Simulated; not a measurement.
**Nudged elastic band run: C4H7N**

Input file:

```yaml
crystal:
  periodic: [false, false, false]
  atoms:
    - { symbol: C, position_ang: [-1.196528, 1.644917, -0.025428] }
    - { symbol: "N", position_ang: [0.004529, 1.220302, 0.102209] }
    - { symbol: C, position_ang: [0.239626, -0.170773, 0.150692] }
    - { symbol: C, position_ang: [-0.371874, -0.973595, 1.050104] }
    - { symbol: C, position_ang: [1.306753, -0.636155, -0.806553] }
    - { symbol: H, position_ang: [-1.384891, 2.728388, -0.004044] }
    - { symbol: H, position_ang: [-2.069856, 0.973483, -0.148231] }
    - { symbol: H, position_ang: [-0.10518, -2.030484, 1.133105] }
    - { symbol: H, position_ang: [-1.099051, -0.576472, 1.764067] }
    - { symbol: H, position_ang: [2.236695, -0.061474, -0.652301] }
    - { symbol: H, position_ang: [0.996191, -0.465125, -1.853608] }
    - { symbol: H, position_ang: [1.520487, -1.708211, -0.676013] }
basis:
  gaussian: { orbitals: "6-31G*" }
hamiltonian:
  xc: pbe
  dispersion: d4
neb:
  order_check: false
  images: 9
  f_tol: 0.05
  max_iterations: 10
  final_atoms:
    - { symbol: C, position_ang: [-0.76681497, 2.04381031, -0.70503709] }
    - { symbol: "N", position_ang: [-0.80568209, 1.04975528, 0.17408411] }
    - { symbol: C, position_ang: [-0.08394847, -0.19599775, 0.27914363] }
    - { symbol: C, position_ang: [-0.35649812, -1.01564922, 1.31154682] }
    - { symbol: C, position_ang: [0.92605827, -0.47452694, -0.79188525] }
    - { symbol: H, position_ang: [-1.47416271, 1.15726333, 0.95004909] }
    - { symbol: H, position_ang: [0.00992824, 1.74467874, -1.4611649] }
    - { symbol: H, position_ang: [0.16313032, -1.96823536, 1.43361359] }
    - { symbol: H, position_ang: [-1.1086108, -0.75842804, 2.06624584] }
    - { symbol: H, position_ang: [1.70359453, 0.30909013, -0.82528485] }
    - { symbol: H, position_ang: [0.45662173, -0.50415032, -1.79115989] }
    - { symbol: H, position_ang: [1.41328507, -1.44280916, -0.60615208] }
  initial_path:
    images:
      - { positions_ang: [[-1.196528, 1.644917, -0.025428], [0.004529, 1.220302, 0.102209], [0.239626, -0.170773, 0.150692], [-0.371874, -0.973595, 1.050104], [1.306753, -0.636155, -0.806553], [-1.384891, 2.728388, -0.004044], [-2.069856, 0.973483, -0.148231], [-0.10518, -2.030484, 1.133105], [-1.099051, -0.576472, 1.764067], [2.236695, -0.061474, -0.652301], [0.996191, -0.465125, -1.853608], [1.520487, -1.708211, -0.676013]] }
      - { positions_ang: [[-1.19680288, 1.61319148, -0.09789955], [-0.04909045, 1.21694302, 0.15392569], [0.20749894, -0.15922563, 0.17621317], [-0.34747066, -0.97368746, 1.08083723], [1.26306347, -0.60972694, -0.80588294], [-1.24680832, 2.67294884, 0.06859873], [-2.00495568, 0.94232582, -0.33098563], [-0.0791509, -2.02617513, 1.14356691], [-1.0771357, -0.59220845, 1.81970661], [2.18697302, -0.02404416, -0.6614673], [0.92225688, -0.44233169, -1.83369716], [1.49852328, -1.6732087, -0.67891675]] }
      - { positions_ang: [[-1.19707776, 1.58146596, -0.1703711], [-0.1027099, 1.21358404, 0.20564238], [0.17537189, -0.14767826, 0.20173433], [-0.32306733, -0.97377992, 1.11157045], [1.21937393, -0.58329888, -0.80521287], [-1.10872564, 2.61750968, 0.14124146], [-1.94005536, 0.91116864, -0.51374026], [-0.05312179, -2.02186626, 1.15402881], [-1.0552204, -0.6079449, 1.87534623], [2.13725104, 0.01338568, -0.6706336], [0.84832275, -0.41953837, -1.81378633], [1.47655956, -1.63820639, -0.6818205]] }
      - { positions_ang: [[-1.19735263, 1.54974043, -0.24284264], [-0.15632935, 1.21022505, 0.25735906], [0.14324483, -0.13613089, 0.2272555], [-0.29866399, -0.97387238, 1.14230368], [1.1756844, -0.55687081, -0.80454281], [-0.97064296, 2.56207051, 0.21388418], [-1.87515505, 0.88001146, -0.6964949], [-0.02709269, -2.0175574, 1.16449072], [-1.0333051, -0.62368134, 1.93098584], [2.08752906, 0.05081551, -0.6797999], [0.77438863, -0.39674506, -1.79387549], [1.45459585, -1.60320409, -0.68472425]] }
      - { positions_ang: [[-1.19762751, 1.51801491, -0.31531419], [-0.2099488, 1.20686607, 0.30907575], [0.11111778, -0.12458353, 0.25277667], [-0.27426065, -0.97396484, 1.17303691], [1.13199486, -0.53044275, -0.80387275], [-0.83256027, 2.50663135, 0.28652691], [-1.81025473, 0.84885428, -0.87924953], [-0.00106359, -2.01324853, 1.17495263], [-1.0113898, -0.63941779, 1.98662546], [2.03780709, 0.08824535, -0.6889662], [0.70045451, -0.37395175, -1.77396465], [1.43263213, -1.56820178, -0.687628]] }
      - { positions_ang: [[-1.19790239, 1.48628939, -0.38778574], [-0.26356826, 1.20350709, 0.36079244], [0.07899072, -0.11303616, 0.27829783], [-0.24985732, -0.9740573, 1.20377014], [1.08830533, -0.50401469, -0.80320268], [-0.69447759, 2.45119219, 0.35916964], [-1.74535441, 0.8176971, -1.06200416], [0.02496551, -2.00893966, 1.18541453], [-0.9894745, -0.65515424, 2.04226507], [1.98808511, 0.12567519, -0.6981325], [0.62652038, -0.35115843, -1.75405381], [1.41066841, -1.53319948, -0.69053175]] }
      - { positions_ang: [[-1.11168491, 1.59779357, -0.45123601], [-0.37199102, 1.17275673, 0.32345077], [0.04640288, -0.12962848, 0.27846699], [-0.27118548, -0.98237568, 1.22532547], [1.05585592, -0.49811714, -0.80093919], [-0.85041462, 2.19240642, 0.47734553], [-1.39429788, 1.00309343, -1.14183631], [0.05259848, -2.0007988, 1.23505434], [-1.01330176, -0.675809, 2.04706122], [1.93118699, 0.16235818, -0.72356297], [0.59254065, -0.38175681, -1.76147503], [1.41119174, -1.51512142, -0.67365582]] }
      - { positions_ang: [[-1.02546742, 1.70929776, -0.51468628], [-0.48041379, 1.14200637, 0.2861091], [0.01381505, -0.14622079, 0.27863615], [-0.29251364, -0.99069407, 1.24688081], [1.02340651, -0.49221959, -0.79867571], [-1.00635164, 1.93362064, 0.59552142], [-1.04324135, 1.18848975, -1.22166846], [0.08023144, -1.99265794, 1.28469415], [-1.03712902, -0.69646376, 2.05185738], [1.87428888, 0.19904117, -0.74899344], [0.55856092, -0.41235519, -1.76889625], [1.41171508, -1.49704335, -0.65677989]] }
      - { positions_ang: [[-0.93924994, 1.82080194, -0.57813655], [-0.58883655, 1.111256, 0.24876744], [-0.01877279, -0.16281311, 0.27880531], [-0.3138418, -0.99901245, 1.26843615], [0.99095709, -0.48632204, -0.79641222], [-1.16228866, 1.67483487, 0.71369731], [-0.69218482, 1.37388608, -1.3015006], [0.1078644, -1.98451708, 1.33433397], [-1.06095628, -0.71711852, 2.05665353], [1.81739076, 0.23572415, -0.77442391], [0.52458119, -0.44295357, -1.77631746], [1.41223841, -1.47896529, -0.63990395]] }
      - { positions_ang: [[-0.85303246, 1.93230613, -0.64158682], [-0.69725932, 1.08050564, 0.21142577], [-0.05136063, -0.17940543, 0.27897447], [-0.33516996, -1.00733084, 1.28999148], [0.95850768, -0.48042449, -0.79414873], [-1.31822569, 1.4160491, 0.8318732], [-0.34112829, 1.55928241, -1.38133275], [0.13549736, -1.97637622, 1.38397378], [-1.08478354, -0.73777328, 2.06144968], [1.76049265, 0.27240714, -0.79985438], [0.49060146, -0.47355194, -1.78373868], [1.41276174, -1.46088722, -0.62302802]] }
      - { positions_ang: [[-0.76681497, 2.04381031, -0.70503709], [-0.80568209, 1.04975528, 0.17408411], [-0.08394847, -0.19599775, 0.27914363], [-0.35649812, -1.01564922, 1.31154682], [0.92605827, -0.47452694, -0.79188525], [-1.47416271, 1.15726333, 0.95004909], [0.00992824, 1.74467874, -1.4611649], [0.16313032, -1.96823536, 1.43361359], [-1.1086108, -0.75842804, 2.06624584], [1.70359453, 0.30909013, -0.82528485], [0.45662173, -0.50415032, -1.79115989], [1.41328507, -1.44280916, -0.60615208]] }
```

Launched with:

```bash
$ dft run input.yaml --threads 2 --pin off --max-ram 3072MiB --backend cpu --events-out ev --progress --plain --runs-dir out
```

Output, in part (warnings, iteration lines):

```
NEB end point (image 0): max|allowed force component| = 1.916e-2 eV/Å (the criterion of neb.relax_end_points is 1.000e-2)
NEB end point (image 10): max|allowed force component| = 3.252e-3 eV/Å (the criterion of neb.relax_end_points is 1.000e-2)
NEB iter   1: max|band force component| = 1.704e1 eV/Å  barrier→ = 8.1784 eV  barrier← = 6.4373 eV  Δτ_max = 0.2000 Å  (322 SCF iters)
NEB iter   2: max|band force component| = 3.467e0 eV/Å  barrier→ = 4.2459 eV  barrier← = 2.5048 eV  Δτ_max = 0.2000 Å  (315 SCF iters)
NEB iter   3: max|band force component| = 4.634e0 eV/Å  barrier→ = 3.7977 eV  barrier← = 2.0566 eV  Δτ_max = 0.1016 Å  (309 SCF iters)
NEB iter   4: max|band force component| = 2.834e0 eV/Å  barrier→ = 3.6660 eV  barrier← = 1.9249 eV  Δτ_max = 0.1012 Å  (280 SCF iters)
NEB iter   5: max|band force component| = 1.401e0 eV/Å  barrier→ = 3.6249 eV  barrier← = 1.8838 eV  Δτ_max = 0.1994 Å  (284 SCF iters)
NEB iter   6: max|band force component| = 9.226e-1 eV/Å  barrier→ = 3.5551 eV  barrier← = 1.8140 eV  Δτ_max = 0.1968 Å  (282 SCF iters)
NEB iter   7: max|band force component| = 1.052e0 eV/Å  barrier→ = 3.4546 eV  barrier← = 1.7135 eV  Δτ_max = 0.1004 Å  (287 SCF iters)
NEB iter   8: max|band force component| = 6.220e-1 eV/Å  barrier→ = 3.5751 eV  barrier← = 1.8339 eV  Δτ_max = 0.1005 Å  (281 SCF iters)
NEB iter   9: max|band force component| = 6.928e-1 eV/Å  barrier→ = 3.5928 eV  barrier← = 1.8517 eV  Δτ_max = 0.0503 Å  (285 SCF iters)
NEB iter  10: max|band force component| = 1.615e0 eV/Å  barrier→ = 3.4938 eV  barrier← = 1.7527 eV  CI = image 7  Δτ_max = 0.0500 Å  (288 SCF iters)
Error: NEB band did not converge after 10 iterations: max|band force component| = 1.62e0 eV/Å (threshold 5.0e-2); raise `neb.max_iterations` in a new run, which can start from the last band evaluated (`neb.initial_path`, with `crystal.atoms` and `neb.final_atoms` set to its first and last images), …
```

The run ended unconverged. The band didn't meet its force threshold, so its energies are provisional: the largest band force was still 1.62 eV/Å, and over the last iterations the top moved between 3.49 and 3.59 eV. The orbitals stay closed-shell, which can raise the energy where a bond breaks towards radicals; this wasn't checked here.

Final band (atoms are numbered from 1 in the order of the input):

| image | path coordinate (Å) | energy (kcal/mol) | C1–H6 (Å) | N2–H6 (Å) |
| --- | --- | --- | --- | --- |
| 0 | 0.00 | 0.0 | 1.10 | 2.05 |
| 1 | 0.56 | 0.7 | 1.10 | 2.05 |
| 2 | 1.12 | 2.0 | 1.10 | 2.05 |
| 3 | 1.68 | 2.8 | 1.10 | 2.05 |
| 4 | 2.24 | 2.4 | 1.10 | 2.05 |
| 5 | 2.80 | 2.2 | 1.09 | 2.01 |
| 6 | 3.37 | 23.7 | 1.08 | 1.70 |
| 7 | 3.94 | 80.6 | 1.26 | 1.24 |
| 8 | 4.48 | 56.9 | 1.71 | 1.02 |
| 9 | 4.99 | 40.9 | 1.99 | 1.03 |
| 10 | 5.50 | 40.2 | 2.01 | 1.03 |

Run time: 2.3 min on 2 threads of Arm Neoverse V2 (shared host), peak memory 0.12 GiB.
